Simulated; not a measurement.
Results of PBEsol (PAW) for Si (Cmcm, No. 63, 12 atoms in the cell; start mp-1095269; another form than the element's usual one).

Settings: plane-wave cutoff 500 eV, 12×12×4 k mesh (along the axes of the cell as run), gaussian smearing 0.02 eV, scalar-relativistic PAW data made under PBE.

Cell (relaxed at this level):

```
CELL_PARAMETERS angstrom
      1.91118    -5.34866     0.00000
      1.91118     5.34866     0.00000
      0.00000     0.00000    12.65339
ATOMIC_POSITIONS crystal
  Si 0.75704 0.24296 0.94508
  Si 0.24296 0.75704 0.05492
  Si 0.24296 0.75704 0.44508
  Si 0.75704 0.24296 0.55492
  Si 0.42868 0.57132 0.15722
  Si 0.57132 0.42868 0.84278
  Si 0.57132 0.42868 0.65722
  Si 0.42868 0.57132 0.34278
  Si 0.97119 0.02881 0.90938
  Si 0.02881 0.97119 0.09062
  Si 0.02881 0.97119 0.40938
  Si 0.97119 0.02881 0.59062
```

Question: What does this level give for the band gap?

Answer: 
* **band gap**: 0.41 eV (on the SCF k mesh)

Note: the relaxation could not lower the start's symmetry, so the cell can be a saddle point above a distorted one.

Computed values are for the static lattice.

Cost on a shared machine: about 2.9 core-minutes (a rough figure).

A start named mp-… is a Materials Project structure, which need not be a measured phase.
